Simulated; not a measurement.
This session for a relaxed scan of one distance of H₂MgS, SMILES [MgH][SH] with the program, Python API holds a mistake.

Interactive session:
```pycon
>>> import warnings
>>> import dft as az
>>> import numpy as np
>>> warnings.simplefilter('ignore', az.DeckWarning)
>>> geometry_ang = [
...     ('Mg', (0.0, -0.8623, 0.299)),
...     ('S', (-0.6277, 1.0588, -1.1543)),
...     ('H', (0.3377, -2.1835, 1.322)),
...     ('H', (0.3455, 1.9267, -0.487)),
... ]
>>> geometry = az.Crystal.molecule()
>>> for symbol, xyz in geometry_ang:
...     geometry = geometry.atom(symbol, xyz)
...
>>> job = geometry.calculation()
>>> job = job.basis(gaussian='def2-SVP')
>>> job = job.functional('PBE0', dispersion='d3bj')
>>> job = job.charge(-1)
>>> symbols = [site.symbol for site in geometry.cartesian_sites]
>>> pairs = [(0, 1), (0, 2), (1, 3)]
>>> print('held (A)   E (eV)        ', '  '.join(f'{symbols[i]}{i}-{symbols[j]}{j}' for i, j in pairs))
held (A)   E (eV)         Mg0-S1  Mg0-H2  S1-H3
>>> for length in [2.29, 2.49, 2.69, 2.99, 3.36]:
...     report = job.relax(constraints=[az.DistanceConstraint((0, 1), at=length)], force_tolerance=0.02, max_steps=60).run().report
...     xyz = np.array(report['positions_ang'])
...     print(f'{length:6.2f} {report["free_energy_ev"]:14.5f}  ', '  '.join(f'{np.linalg.norm(xyz[i] - xyz[j]):.3f}' for i, j in pairs))
...
  2.29   -16301.30090   2.290  1.802  1.353
  2.49   -16301.38965   2.490  1.791  1.351
  2.69   -16301.25566   2.690  1.788  1.351
  2.99   -16300.92324   2.990  1.783  1.354
  3.36   -16300.49511   3.360  1.777  1.354
```

The session ran to its end, but the result can't be trusted. Why?

The fault: the net charge is wrong for this system. The correction:

```diff
--- before
+++ after
@@
 job = job.functional('PBE0', dispersion='d3bj')
-job = job.charge(-1)
 symbols = [site.symbol for site in geometry.cartesian_sites]
```

At the Python prompt:
```pycon
[earlier lines as before]
>>> symbols = [site.symbol for site in geometry.cartesian_sites]
>>> pairs = [(0, 1), (0, 2), (1, 3)]
>>> print('held (A)   E (eV)        ', '  '.join(f'{symbols[i]}{i}-{symbols[j]}{j}' for i, j in pairs))
held (A)   E (eV)         Mg0-S1  Mg0-H2  S1-H3
>>> for length in [2.29, 2.49, 2.69, 2.99, 3.36]:
...     report = job.relax(constraints=[az.DistanceConstraint((0, 1), at=length)], force_tolerance=0.02, max_steps=60).run().report
...     xyz = np.array(report['positions_ang'])
...     print(f'{length:6.2f} {report["free_energy_ev"]:14.5f}  ', '  '.join(f'{np.linalg.norm(xyz[i] - xyz[j]):.3f}' for i, j in pairs))
...
  2.29   -16301.03152   2.290  1.694  1.353
  2.49   -16300.91569   2.490  1.691  1.353
  2.69   -16300.58050   2.690  1.689  1.353
  2.99   -16299.93352   2.990  1.688  1.354
  3.36   -16299.13157   3.360  1.688  1.354
```

Total energies depend on the basis set; only differences at equal settings carry meaning. The energies are electronic: no zero-point or thermal terms, and the basis set is short of its limit. The script silences the warnings on its input, which a real study should read. It ran for 29 s on 1 thread of Arm Neoverse V1, with other jobs on the host, peak memory 0.18 GiB.

(Lines on the test bed's own set-up are left out of the output.)
